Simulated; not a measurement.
`C/C(F)=C\F`, charge 0, multiplicity 1.

Problem. Give a relaxed structure at PBE0-D4/def2-TZVP. (Estimate.)

Solution. The calculation gave: 
Z-matrix (Å, degrees):
```
C
C 1 1.475
H 1 1.093 2 110.3
H 1 1.093 2 110.3 3 -119.0
H 1 1.089 2 110.3 3 120.5
F 2 1.346 1 114.4 3 59.6
C 2 1.323 1 128.4 3 -120.4
F 7 1.339 2 120.9 1 0.0
H 7 1.082 2 124.5 1 180.0
```
Point group Cs.
This is one stationary point; other conformers may exist.

Wall time of a run on this molecule (9 atoms): PBE0-D4/def2-TZVP relaxation, 12 s. It ran on one NVIDIA H100 GPU, with 2 threads of AMD EPYC 7R13. The host and GPU were shared, and the program was a development build.
